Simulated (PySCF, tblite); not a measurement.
# H8N2OSi2: metal-cation adducts

Aim: compute the metal-cation adducts of H8N2OSi2 (`N[SiH](N)O[SiH3]`).

Computed with tblite 0.8.0 and PySCF 2.14.0 and routines of our own; the level stands in each step. Atoms count from 0.

### Step 1. The starting structure

13 atoms, charge 0, multiplicity 1; geometry from: start built from the parent or by distance geometry.

### Step 2. Relaxing the molecule with GFN2-xTB

Job settings and geometry (Å):

```
{"job": {"kind": "relax", "xc": "GFN2-xTB", "basis": "xTB"}, "charge": 0, "multiplicity": 1}
N     -1.535600     1.389500     0.183200
Si    -0.764000    -0.056700     0.347900
N     -1.534300    -0.900900    -0.836600
O      0.785200     0.206600    -0.110600
Si     2.265200    -0.520600     0.118000
H     -1.128000     1.884600    -0.596300
H     -1.354600     1.975100     0.993000
H     -0.943900    -0.618000     1.716200
H     -2.536200    -0.783800    -0.659600
H     -1.399200    -0.405400    -1.707300
H      2.256300    -1.896700    -0.451600
H      3.285000     0.284100    -0.598800
H      2.595400    -0.556900     1.567100
```

Launch:

```sh
$ OMP_NUM_THREADS=1 python redox_run.py task.json out
```

The driver reads the jobs from task.json and runs them one after another.

Output:

```text
step      E/eV     max force
  0    -477.66620    4.378
  1    -477.99414    1.829
  2    -478.07066    0.813
  3    -478.15910    0.968
  4    -478.22744    1.035
  5    -478.29303    0.705
  6    -478.36376    0.546
  7    -478.40550    0.375
  8    -478.42566    0.331
  9    -478.44176    0.341
 10    -478.46262    0.359
 11    -478.48285    0.367
 12    -478.49767    0.274
 13    -478.50682    0.281
 14    -478.51376    0.300
 15    -478.52140    0.259
 16    -478.52884    0.205
 17    -478.53364    0.195
 18    -478.53708    0.200
 19    -478.54143    0.220
 20    -478.54574    0.173
 21    -478.54875    0.134
 22    -478.55074    0.104
 23    -478.55236    0.114
 24    -478.55394    0.099
 25    -478.55540    0.090
 26    -478.55629    0.099
 27    -478.55698    0.090
 28    -478.55780    0.075
 29    -478.55855    0.063
 30    -478.55911    0.080
 31    -478.55962    0.093
 32    -478.56037    0.096
 33    -478.56151    0.092
 34    -478.56281    0.104
 35    -478.56374    0.073
 36    -478.56430    0.071
 37    -478.56489    0.081
 38    -478.56573    0.077
 39    -478.56661    0.075
 40    -478.56724    0.067
 41    -478.56763    0.069
 42    -478.56807    0.085
 43    -478.56865    0.072
 44    -478.56970    0.058
 45    -478.57003    0.042
 46    -478.57046    0.055
 47    -478.57099    0.066
 48    -478.57183    0.062
 49    -478.57263    0.067
 50    -478.57310    0.062
 51    -478.57330    0.091
 52    -478.57364    0.065
 53    -478.57410    0.057
 54    -478.57525    0.091
 55    -478.57600    0.099
 56    -478.57643    0.068
 57    -478.57667    0.047
 58    -478.57690    0.042
 59    -478.57724    0.057
 60    -478.57762    0.057
 61    -478.57794    0.028
 62    -478.57805    0.024
 63    -478.57808    0.013
 64    -478.57809    0.014
 65    -478.57812    0.013
 66    -478.57814    0.015
 67    -478.57817    0.015
 68    -478.57819    0.009
```

Along the way: (not every step is listed)

```csv
step,energy from step 0 (eV),largest force (eV/Å)
0,0.0000,4.3782
1,-0.3279,1.8290
2,-0.4045,0.8128
3,-0.4929,0.9680
4,-0.5612,1.0353
5,-0.6268,0.7053
6,-0.6976,0.5461
7,-0.7393,0.3750
8,-0.7595,0.3314
13,-0.8406,0.2813
18,-0.8709,0.1996
23,-0.8862,0.1139
28,-0.8916,0.0749
33,-0.8953,0.0920
38,-0.8995,0.0766
43,-0.9024,0.0722
48,-0.9056,0.0618
53,-0.9079,0.0571
58,-0.9107,0.0417
63,-0.9119,0.0129
64,-0.9119,0.0139
65,-0.9119,0.0129
66,-0.9119,0.0148
67,-0.9120,0.0147
68,-0.9120,0.0094
```

Distances of close pairs at the start and the end, largest changes first:

```csv
bond,before (Å),after (Å),change (Å)
N0–Si1,1.647,1.725,+0.078
Si1–N2,1.646,1.717,+0.072
O3–Si4,1.665,1.610,-0.055
Si1–H7,1.490,1.456,-0.034
Si4–H10,1.489,1.463,-0.026
Si4–H12,1.487,1.463,-0.023
Si4–H11,1.484,1.464,-0.020
N2–H8,1.024,1.005,-0.020
```

The next job starts from the end point, and lists it.

### Step 3. Harmonic vibrations with GFN2-xTB

Job settings and geometry (Å):

```
{"job": {"kind": "ir", "xc": "GFN2-xTB", "basis": "xTB"}, "charge": 0, "multiplicity": 1}
N     -1.424813     1.652144     0.399336
Si    -0.840494     0.029125     0.375975
N     -1.554496    -0.904576    -0.876301
O      0.769275    -0.036707     0.124006
Si     2.282211    -0.586497     0.108763
H     -1.520087     2.153551    -0.469595
H     -1.084037     2.275637     1.112460
H     -1.136175    -0.552548     1.677247
H     -2.541378    -0.824203    -1.045802
H     -1.051390    -1.048536    -1.734929
H      2.305273    -1.923115    -0.486570
H      3.016890     0.380496    -0.707967
H      2.770446    -0.613798     1.487921
```

Output:

```text
mode    cm-1     km/mol
  1     -12.2      0.39
  2      32.9      0.73
  3      51.3      2.19
  4     106.1     15.96
  5     157.4     16.80
  6     209.0      8.87
  7     229.9     11.78
  8     280.3     31.79
  9     411.5    213.95
 10     497.8    204.74
 11     553.6     76.17
 12     600.4     50.28
 13     619.3    101.52
 14     658.3    108.56
 15     690.5    128.43
 16     776.8    189.61
 17     786.0    190.40
 18     797.5     62.31
 19     807.2    405.62
 20     827.4    293.03
 21     875.8     72.38
 22     947.9    260.57
 23    1100.5    713.70
 24    1512.4     53.89
 25    1527.1     53.93
 26    2236.1    428.03
 27    2238.2    399.21
 28    2262.7     87.00
 29    2302.9    321.15
 30    3472.4      2.08
 31    3498.3      2.64
 32    3510.9      1.72
 33    3543.4      1.20
ZPE 228.092  H(298)-E 257.127  G(298)-E 137.053 kJ/mol  S 402.73 J/(mol K)
```

Which atoms move in the most intense modes:

```csv
cm⁻¹,km/mol,atoms
412,213.9,"H8 53 %, H9 26 %, N2 18 %"
807,405.6,"H8 21 %, H9 14 %, H11 11 %"
827,293.0,"H11 19 %, H12 18 %, H10 18 %"
948,260.6,"Si1 45 %, N2 28 %, N0 14 %"
1100,713.7,"O3 79 %, Si4 11 %"
2236,428.0,"H10 60 %, H12 32 %"
2238,399.2,"H11 61 %, H12 30 %"
2303,321.1,H7 96 %
```

### Step 4. Optimising the geometry at PBE0-D3(BJ)/def2-SVP

Settings changed since step 3:

```diff
@@ -1,2 +1,2 @@
-{"job": {"kind": "ir", "xc": "GFN2-xTB", "basis": "xTB"}, "charge": 0, "multiplicity": 1}
+{"job": {"xc": "PBE0", "basis": "def2-SVP", "d3": "d3bj", "grid": 1, "kind": "geom"}, "charge": 0, "multiplicity": 1}
 N     -1.424813     1.652144     0.399336
```

Output:

```text
step   0  E = -767.88099037  max force = 0.012782
step   1  E = -767.88628159  max force = 0.003158
step   2  E = -767.88697676  max force = 0.001588
step   3  E = -767.88768310  max force = 0.001624
step   4  E = -767.88796049  max force = 0.002219
step   5  E = -767.88832512  max force = 0.002170
step   6  E = -767.88861351  max force = 0.003011
step   7  E = -767.88878554  max force = 0.001367
step   8  E = -767.88886787  max force = 0.001282
step   9  E = -767.88891832  max force = 0.000847
step  10  E = -767.88896899  max force = 0.001622
step  11  E = -767.88905945  max force = 0.000646
step  12  E = -767.88911430  max force = 0.000491
step  13  E = -767.88913996  max force = 0.000187
step  14  E = -767.88917829  max force = 0.000358
step  15  E = -767.88918490  max force = 0.000743
step  16  E = -767.88920322  max force = 0.000265
step  17  E = -767.88921048  max force = 0.000200
optimisation converged
```

Wall time 2.4 min (1 thread of Arm Neoverse N1, shared host); peak memory 0.52 GiB.

Relaxation path:

```csv
step,energy from step 0 (eV),largest force component (eV/Å)
0,0.0000,0.6573
1,-0.1440,0.1624
2,-0.1629,0.0817
3,-0.1821,0.0835
4,-0.1897,0.1141
5,-0.1996,0.1116
6,-0.2074,0.1548
7,-0.2121,0.0703
8,-0.2144,0.0659
9,-0.2157,0.0436
10,-0.2171,0.0834
11,-0.2196,0.0332
12,-0.2211,0.0252
13,-0.2218,0.0096
14,-0.2228,0.0184
15,-0.2230,0.0382
16,-0.2235,0.0136
17,-0.2237,0.0103
```

Distances of close pairs at the start and the end, largest changes first:

```csv
bond,before (Å),after (Å),change (Å)
O3–Si4,1.610,1.651,+0.041
Si1–O3,1.631,1.670,+0.039
Si1–H7,1.456,1.494,+0.038
Si4–H12,1.463,1.497,+0.034
Si4–H11,1.464,1.496,+0.032
Si4–H10,1.463,1.491,+0.028
N0–Si1,1.725,1.712,-0.013
N2–H8,1.005,1.012,+0.008
```

The final coordinates are the input of the step that follows.

```csv
at the end point,value
point group (found at 0.08 Å tolerance),C1
"rotational constants (GHz, main isotopes)","5.706, 1.713, 1.425"
dipole moment (D),1.36
```

### Step 5. Single point (H8N2OSi2): B3LYP-D3(BJ)/def2-TZVP

Geometry: PBE0-D3(BJ)/def2-SVP.

Job settings and geometry (Å):

```
{"job": {"kind": "sp", "xc": "B3LYP", "basis": "def2-TZVP", "d3": "d3bj", "grid": 2}, "charge": 0, "multiplicity": 1}
N     -0.951773     1.602654     0.486031
Si    -0.818588    -0.095908     0.317709
N     -1.987476    -0.602128    -0.827839
O      0.610292    -0.680869    -0.317633
Si     2.245018    -0.542779    -0.130787
H     -0.986445     2.216795    -0.318996
H     -0.659693     2.082779     1.327749
H     -0.902918    -0.624470     1.712708
H     -2.965667    -0.371521    -0.707003
H     -1.858326    -1.471743    -1.330275
H      2.906506    -1.649285    -0.880426
H      2.736275     0.765165    -0.664202
H      2.632163    -0.635241     1.312340
```

Output:

```text
coarse grid: 11424 points
cycle   1  E = -768.6750539712  dE =  3.444e-01  |g| = 1.025e+00  |ddm| = 2.604e+00
cycle   2  E = -768.2363304019  dE =  4.387e-01  |g| = 1.797e+00  |ddm| = 1.744e+00
cycle   3  E = -768.8582054454  dE = -6.219e-01  |g| = 1.921e-01  |ddm| = 1.293e+00
cycle   4  E = -768.8635209726  dE = -5.316e-03  |g| = 1.005e-01  |ddm| = 1.508e-01
cycle   5  E = -768.8654504247  dE = -1.929e-03  |g| = 1.196e-02  |ddm| = 6.272e-02
cycle   6  E = -768.8654797895  dE = -2.936e-05  |g| = 1.862e-03  |ddm| = 1.029e-02
cycle   7  E = -768.8654804274  dE = -6.379e-07  |g| = 6.374e-04  |ddm| = 1.703e-03
final grid: 100024 points
cycle   8  E = -768.8540833028  dE = -2.204e-05  |g| = 6.039e-03  |ddm| = 2.136e-02
cycle   9  E = -768.8540732082  dE =  1.009e-05  |g| = 9.316e-03  |ddm| = 8.986e-03
cycle  10  E = -768.8540903349  dE = -1.713e-05  |g| = 5.399e-04  |ddm| = 5.498e-03
cycle  11  E = -768.8540903724  dE = -3.750e-08  |g| = 3.290e-04  |ddm| = 4.778e-04
cycle  12  E = -768.8540903908  dE = -1.837e-08  |g| = 4.648e-05  |ddm| = 1.797e-04
cycle  13  E = -768.8540903912  dE = -4.579e-10  |g| = 9.335e-06  |ddm| = 4.272e-05
converged SCF energy = -768.8540903912
```

It took 18 s on 1 thread of Arm Neoverse N1, shared host; peak memory 0.66 GiB.

### Step 6. Optimising the geometry with GFN2-xTB

This step treats CuH₈N₂OSi₂+, `N[SiH](N)O[SiH3].[Cu+]`.

Job settings and geometry (Å):

```
{"job": {"kind": "relax", "xc": "GFN2-xTB", "basis": "xTB"}, "charge": 1, "multiplicity": 1}
N     -0.935500     1.596500     0.480700
Si    -0.829300    -0.087300     0.294700
N     -1.970000    -0.609700    -0.824600
O      0.607800    -0.666200    -0.338200
Si     2.241800    -0.546600    -0.119400
H     -0.997400     2.215100    -0.327800
H     -0.659300     2.088600     1.316700
H     -0.891500    -0.615500     1.717700
H     -2.956700    -0.378400    -0.708200
H     -1.867700    -1.474400    -1.325000
H      2.899600    -1.653300    -0.887300
H      2.727800     0.758500    -0.664300
H      2.621000    -0.632900     1.328900
Cu     0.555800    -2.716100     0.102300
```

Output:

```text
step      E/eV     max force
  0    -572.67946    1.909
  1    -572.81713    1.448
  2    -572.91896    1.058
  3    -572.96446    0.769
  4    -573.00787    0.479
  5    -573.02322    0.423
  6    -573.04752    0.458
  7    -573.06351    0.428
  8    -573.08471    0.538
  9    -573.10591    0.461
 10    -573.12505    0.361
 11    -573.14130    0.381
 12    -573.16089    0.457
 13    -573.18430    0.511
 14    -573.21106    0.462
 15    -573.23454    0.395
 16    -573.25035    0.312
 17    -573.26324    0.322
 18    -573.27713    0.341
 19    -573.28927    0.275
 20    -573.29887    0.328
 21    -573.30621    0.259
 22    -573.31217    0.225
 23    -573.31728    0.173
 24    -573.32139    0.116
 25    -573.32384    0.122
 26    -573.32699    0.186
 27    -573.32990    0.230
 28    -573.33291    0.206
 29    -573.33604    0.149
 30    -573.33904    0.142
 31    -573.34137    0.097
 32    -573.34303    0.103
 33    -573.34435    0.106
 34    -573.34590    0.116
 35    -573.34766    0.128
 36    -573.34917    0.105
 37    -573.35036    0.079
 38    -573.35159    0.115
 39    -573.35326    0.127
 40    -573.35523    0.135
 41    -573.35684    0.119
 42    -573.35785    0.094
 43    -573.35878    0.096
 44    -573.36022    0.101
 45    -573.36255    0.142
 46    -573.36564    0.144
 47    -573.36929    0.165
 48    -573.37254    0.169
 49    -573.37538    0.131
 50    -573.37944    0.204
 51    -573.38592    0.250
 52    -573.39433    0.249
 53    -573.40380    0.327
 54    -573.39393    0.942
 55    -573.40810    0.957
 56    -573.42511    0.959
 57    -573.43210    0.762
 58    -573.45192    0.492
 59    -573.46524    0.766
 60    -573.48946    0.539
 61    -573.52294    0.603
 62    -573.54484    0.510
 63    -573.58281    1.160
 64    -573.62459    0.711
 65    -573.69171    0.666
 66    -573.76115    0.645
 67    -573.79726    0.551
 68    -573.83076    0.500
 69    -573.85379    0.723
 70    -573.87580    0.441
 71    -573.89652    0.349
 72    -573.94562    0.409
 73    -573.96740    0.404
 74    -573.98980    0.302
 75    -573.99776    0.313
 76    -574.00451    0.200
 77    -574.01280    0.249
 78    -574.02386    0.292
 79    -574.03387    0.281
 80    -574.04217    0.246
 81    -574.04795    0.248
 82    -574.05236    0.341
 83    -574.05663    0.174
 84    -574.06098    0.203
 85    -574.06613    0.150
 86    -574.06859    0.122
 87    -574.06970    0.074
 88    -574.07052    0.072
 89    -574.07180    0.091
 90    -574.07361    0.090
 91    -574.07557    0.099
 92    -574.07689    0.078
 93    -574.07758    0.068
 94    -574.07801    0.058
 95    -574.07845    0.049
 96    -574.07897    0.055
 97    -574.07942    0.069
 98    -574.07976    0.068
 99    -574.08003    0.060
100    -574.08031    0.047
101    -574.08064    0.066
102    -574.08094    0.072
103    -574.08111    0.036
104    -574.08117    0.023
105    -574.08120    0.017
106    -574.08123    0.024
107    -574.08127    0.026
108    -574.08130    0.016
109    -574.08132    0.016
110    -574.08134    0.020
111    -574.08137    0.022
112    -574.08142    0.026
113    -574.08150    0.027
114    -574.08158    0.024
115    -574.08163    0.015
116    -574.08165    0.011
117    -574.08167    0.010
```

Step by step: (not every step is listed)

```csv
step,energy from step 0 (eV),largest force (eV/Å)
0,0.0000,1.9093
1,-0.1377,1.4484
2,-0.2395,1.0575
3,-0.2850,0.7695
4,-0.3284,0.4788
5,-0.3438,0.4231
6,-0.3681,0.4580
7,-0.3841,0.4285
8,-0.4053,0.5376
18,-0.5977,0.3407
28,-0.6535,0.2062
38,-0.6721,0.1151
48,-0.6931,0.1691
58,-0.7725,0.4917
68,-1.1513,0.4999
78,-1.3444,0.2921
88,-1.3911,0.0724
98,-1.4003,0.0675
108,-1.4018,0.0157
112,-1.4020,0.0257
113,-1.4020,0.0271
114,-1.4021,0.0240
115,-1.4022,0.0147
116,-1.4022,0.0115
117,-1.4022,0.0099
```

Distances of close pairs at the start and the end, largest changes first:

```csv
bond,before (Å),after (Å),change (Å)
N2–Cu13,3.417,2.089,-1.328
Si4–Cu13,2.757,3.441,+0.684
Si1–Cu13,2.978,2.828,-0.150
Si1–N2,1.681,1.790,+0.109
Si1–H7,1.519,1.450,-0.069
Si4–H12,1.500,1.457,-0.042
Si4–H10,1.499,1.459,-0.040
Si4–H11,1.495,1.459,-0.037
```

The end geometry stands in the next job.

### Step 7. Vibrational analysis with GFN2-xTB

Job settings and geometry (Å):

```
{"job": {"kind": "ir", "xc": "GFN2-xTB", "basis": "xTB"}, "charge": 1, "multiplicity": 1}
N     -0.776497     1.519414     0.113727
Si    -0.686819    -0.139894     0.487144
N     -1.764586    -1.002670    -0.652878
O      0.726032    -0.753048    -0.125637
Si     2.352237    -0.496182     0.202872
H     -1.631833     2.034619     0.254343
H      0.015268     2.119490     0.287325
H     -0.865824    -0.686370     1.818703
H     -2.325346    -0.397684    -1.240221
H     -2.397485    -1.666202    -0.225415
H      2.911410    -1.763792    -0.254605
H      2.712767     0.671829    -0.593322
H      2.450579    -0.258090     1.637162
Cu    -0.173477    -1.903144    -1.662993
```

Output:

```text
mode    cm-1     km/mol
  1      25.2      0.15
  2      48.1      0.16
  3      95.3      0.38
  4     112.6      1.47
  5     165.7      1.07
  6     187.6      9.39
  7     226.1      5.78
  8     261.9     11.21
  9     287.2     13.19
 10     367.7     32.55
 11     428.6     56.21
 12     536.1     19.87
 13     549.8    123.06
 14     593.2     67.34
 15     633.7     71.66
 16     653.1    136.64
 17     673.5    159.89
 18     707.7     65.15
 19     730.1    256.70
 20     757.1    181.04
 21     785.9    645.45
 22     797.6     46.13
 23     830.4     36.54
 24     857.3    146.11
 25     905.0    339.89
 26     971.7    275.78
 27    1479.4    120.80
 28    1492.0     82.97
 29    2293.4    101.17
 30    2300.0    268.71
 31    2313.7    220.88
 32    2374.0    187.59
 33    3437.0     19.70
 34    3448.2     17.60
 35    3460.9     45.31
 36    3489.1     15.89
ZPE 234.922  H(298)-E 266.063  G(298)-E 139.995 kJ/mol  S 422.84 J/(mol K)
```

The strongest bands and the atoms that carry them (share of the mass-weighted mode):

```csv
cm⁻¹,km/mol,atoms
730,256.7,"H10 57 %, H12 16 %, H11 16 %"
757,181.0,"H12 46 %, H11 42 %"
786,645.5,"H12 23 %, H11 22 %, H10 21 %, Si4 11 %"
905,339.9,"O3 54 %, Si1 11 %"
972,275.8,"N0 40 %, Si1 39 %"
2300,268.7,"H11 72 %, H10 17 %"
2314,220.9,H12 88 %
2374,187.6,H7 96 %
```

### Step 8. Relaxing the molecule at PBE0-D3(BJ)/def2-SVP

This step treats CuH₈N₂OSi₂+, `N[SiH](N)O[SiH3].[Cu+]`.

Settings changed since step 7:

```diff
@@ -1,2 +1,2 @@
-{"job": {"kind": "ir", "xc": "GFN2-xTB", "basis": "xTB"}, "charge": 1, "multiplicity": 1}
+{"job": {"xc": "PBE0", "basis": "def2-SVP", "d3": "d3bj", "grid": 1, "kind": "geom"}, "charge": 1, "multiplicity": 1}
 N     -0.776497     1.519414     0.113727
```

Output:

```text
step   0  E = -2407.72027198  max force = 0.017846
step   1  E = -2407.72684807  max force = 0.005476
step   2  E = -2407.72720565  max force = 0.001345
step   3  E = -2407.72740217  max force = 0.002010
step   4  E = -2407.72797597  max force = 0.003050
step   5  E = -2407.72836947  max force = 0.006500
step   6  E = -2407.72886372  max force = 0.001827
step   7  E = -2407.72909203  max force = 0.001037
step   8  E = -2407.72919627  max force = 0.000903
step   9  E = -2407.72929755  max force = 0.000873
step  10  E = -2407.72934316  max force = 0.000638
step  11  E = -2407.72935842  max force = 0.000213
step  12  E = -2407.72935816  max force = 0.000293
optimisation converged
```

It took 4.2 min on 1 thread of Arm Neoverse N1, shared host; peak memory 0.7 GiB.

Relaxation path:

```csv
step,energy from step 0 (eV),largest force component (eV/Å)
0,0.0000,0.9177
1,-0.1789,0.2816
2,-0.1887,0.0692
3,-0.1940,0.1034
4,-0.2096,0.1568
5,-0.2203,0.3342
6,-0.2338,0.0939
7,-0.2400,0.0533
8,-0.2428,0.0464
9,-0.2456,0.0449
10,-0.2468,0.0328
11,-0.2473,0.0110
12,-0.2472,0.0151
```

Distances of close pairs at the start and the end, largest changes first:

```csv
bond,before (Å),after (Å),change (Å)
N2–Cu13,2.089,2.018,-0.070
O3–Si4,1.679,1.719,+0.040
Si1–Cu13,2.828,2.790,-0.038
O3–Cu13,2.120,2.155,+0.035
Si1–O3,1.658,1.691,+0.034
Si4–H12,1.457,1.486,+0.029
Si4–H11,1.459,1.486,+0.027
Si1–H7,1.450,1.476,+0.026
```

The next job starts from the end point, and lists it.

```csv
at the end point,value
point group (found at 0.08 Å tolerance),C1
"rotational constants (GHz, main isotopes)","1.841, 1.357, 0.851"
```

### Step 9. Single point (CuH₈N₂OSi₂+): B3LYP-D3(BJ)/def2-TZVP

Geometry: PBE0-D3(BJ)/def2-SVP.

Job settings and geometry (Å):

```
{"job": {"kind": "sp", "xc": "B3LYP", "basis": "def2-TZVP", "d3": "d3bj", "grid": 2}, "charge": 1, "multiplicity": 1}
N     -0.685091     1.500037     0.419477
Si    -0.720391    -0.186412     0.417869
N     -1.833216    -0.916012    -0.804815
O      0.715034    -0.808902    -0.223918
Si     2.356299    -0.564594     0.223936
H     -1.088700     2.054198     1.166575
H     -0.272703     2.072758    -0.308289
H     -1.043394    -0.746015     1.745470
H     -2.395254    -0.224877    -1.306584
H     -2.491749    -1.596562    -0.418578
H      3.067386    -1.783798    -0.236054
H      2.838603     0.650367    -0.482725
H      2.403720    -0.402985     1.700237
Cu    -0.329489    -1.768098    -1.847075
```

Output:

```text
coarse grid: 55464 points
cycle   1  E = -2406.6335899584  dE =  2.674e+00  |g| = 4.930e+00  |ddm| = 3.354e+00
cycle   2  E = -2394.9149314178  dE =  1.172e+01  |g| = 1.020e+01  |ddm| = 8.621e+00
cycle   3  E = -2408.4527581522  dE = -1.354e+01  |g| = 2.692e+00  |ddm| = 8.009e+00
cycle   4  E = -2407.0910634613  dE =  1.362e+00  |g| = 2.452e+00  |ddm| = 3.213e+00
cycle   5  E = -2409.1273246738  dE = -2.036e+00  |g| = 6.469e-01  |ddm| = 2.978e+00
cycle   6  E = -2409.1875903278  dE = -6.027e-02  |g| = 3.846e-01  |ddm| = 4.707e-01
cycle   7  E = -2409.2112973522  dE = -2.371e-02  |g| = 6.909e-02  |ddm| = 2.106e-01
cycle   8  E = -2409.2120856257  dE = -7.883e-04  |g| = 2.100e-02  |ddm| = 5.935e-02
cycle   9  E = -2409.2121748220  dE = -8.920e-05  |g| = 8.465e-03  |ddm| = 1.938e-02
cycle  10  E = -2409.2121854386  dE = -1.062e-05  |g| = 5.755e-03  |ddm| = 7.886e-03
cycle  11  E = -2409.2121910216  dE = -5.583e-06  |g| = 7.881e-04  |ddm| = 3.620e-03
final grid: 113064 points
cycle  12  E = -2409.2122262535  dE =  1.473e-07  |g| = 1.946e-03  |ddm| = 2.741e-03
cycle  13  E = -2409.2122241917  dE =  2.062e-06  |g| = 5.407e-03  |ddm| = 2.287e-03
cycle  14  E = -2409.2122266075  dE = -2.416e-06  |g| = 3.339e-04  |ddm| = 1.562e-03
cycle  15  E = -2409.2122266290  dE = -2.147e-08  |g| = 7.145e-05  |ddm| = 2.156e-04
cycle  16  E = -2409.2122266299  dE = -8.868e-10  |g| = 2.148e-05  |ddm| = 5.981e-05
converged SCF energy = -2409.2122266299
```

Run time: 47 s. Hardware: 1 thread of Arm Neoverse N1, shared host; peak memory 0.83 GiB.

[end of part 1 of 4]
